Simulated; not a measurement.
Cost against result

The pair of CH4 (SMILES C, atoms 1–5) and CH3NO (SMILES NC=O, atoms 6–11), both closed shells, in one local arrangement (a lower one may exist), relaxed at PBE0-D4/def2-TZVP:

| atom | x (Å) | y (Å) | z (Å) |
| --- | --- | --- | --- |
| C1 | 0.0522 | 0.0948 | -2.0508 |
| H2 | -1.0176 | -0.0996 | -1.9591 |
| H3 | 0.3688 | 0.7976 | -1.2795 |
| H4 | 0.2491 | 0.5193 | -3.0348 |
| H5 | 0.6083 | -0.8390 | -1.9532 |
| N6 | -0.2966 | -0.6601 | 1.4354 |
| C7 | 0.2004 | 0.4743 | 1.9716 |
| O8 | 0.6266 | 1.4108 | 1.3401 |
| H9 | -0.3308 | -0.7597 | 0.4341 |
| H10 | -0.6403 | -1.4012 | 2.0177 |
| H11 | 0.1798 | 0.4627 | 3.0784 |

Interaction energies are counterpoise-corrected; the time is that of the whole pair.

Basis: as named in each row; cores frozen in the correlated methods. B3LYP uses VWN-RPA correlation. Extrapolation: Hartree–Fock as exp(−7.88 √X), correlation as X^−2.97.

Times are rough, for one single point on 4 threads of a shared host (AMD EPYC 9R45).

The estimate by CCSD(T) at an estimated basis limit (MP2 extrapolated from triple and quadruple zeta, plus CCSD(T) − MP2 in triple zeta) is -6.4 kJ/mol.

```json
{"method": "HF", "basis": "STO-3G", "time (s)": "under 1", "interaction energy (kJ/mol)": "2.1", "method less estimate": "8.5"}
{"method": "PBE-D4", "basis": "STO-3G", "time (s)": "under 1", "interaction energy (kJ/mol)": "-5.6", "method less estimate": "0.8"}
{"method": "SPW92", "basis": "def2-SVP", "time (s)": "under 1", "interaction energy (kJ/mol)": "-10.2", "method less estimate": "-3.8"}
{"method": "B3LYP-D4", "basis": "6-31G", "time (s)": "under 1", "interaction energy (kJ/mol)": "-6.3", "method less estimate": "0.2"}
{"method": "PBE-D4", "basis": "def2-SVP", "time (s)": "under 1", "interaction energy (kJ/mol)": "-6.3", "method less estimate": "0.1"}
{"method": "PBE0-D4", "basis": "def2-SVP", "time (s)": "under 1", "interaction energy (kJ/mol)": "-5.9", "method less estimate": "0.5"}
{"method": "PBE-D4", "basis": "def2-TZVPPD", "time (s)": "under 1", "interaction energy (kJ/mol)": "-7.2", "method less estimate": "-0.7"}
{"method": "revPBE-D4", "basis": "def2-TZVPPD", "time (s)": "under 1", "interaction energy (kJ/mol)": "-5.5", "method less estimate": "1.0"}
{"method": "BLYP-D4", "basis": "def2-TZVPPD", "time (s)": "under 1", "interaction energy (kJ/mol)": "-5.0", "method less estimate": "1.4"}
{"method": "wB97M-V", "basis": "def2-SVP", "time (s)": "under 1", "interaction energy (kJ/mol)": "-4.6", "method less estimate": "1.8"}
{"method": "PBE0-D4", "basis": "def2-TZVPPD", "time (s)": "under 1", "interaction energy (kJ/mol)": "-6.8", "method less estimate": "-0.4"}
{"method": "B3LYP-D4", "basis": "def2-TZVPPD", "time (s)": "1", "interaction energy (kJ/mol)": "-5.9", "method less estimate": "0.6"}
{"method": "HSE06-D4", "basis": "def2-TZVPPD", "time (s)": "1", "interaction energy (kJ/mol)": "-6.8", "method less estimate": "-0.4"}
{"method": "CCSD(T)", "basis": "def2-SVP", "time (s)": "1", "interaction energy (kJ/mol)": "-1.1", "method less estimate": "5.3"}
{"method": "r2SCAN-D4", "basis": "def2-TZVPPD", "time (s)": "1", "interaction energy (kJ/mol)": "-6.4", "method less estimate": "0.0"}
{"method": "B2PLYP", "basis": "def2-TZVPPD", "time (s)": "2", "interaction energy (kJ/mol)": "-2.9", "method less estimate": "3.6"}
{"method": "wB97X-V", "basis": "def2-TZVPPD", "time (s)": "2", "interaction energy (kJ/mol)": "-6.3", "method less estimate": "0.2"}
{"method": "B97M-V", "basis": "def2-TZVPPD", "time (s)": "3", "interaction energy (kJ/mol)": "-6.3", "method less estimate": "0.1"}
{"method": "wB97M-V", "basis": "def2-TZVPPD", "time (s)": "3", "interaction energy (kJ/mol)": "-6.0", "method less estimate": "0.5"}
{"method": "MP2", "basis": "def2-QZVPPD", "time (s)": "10", "interaction energy (kJ/mol)": "-5.9", "method less estimate": "0.6"}
{"method": "CCSD(T)", "basis": "def2-TZVPPD", "time (s)": "48", "interaction energy (kJ/mol)": "-5.6", "method less estimate": "0.8"}
```

T1 diagnostic: at most 0.017.
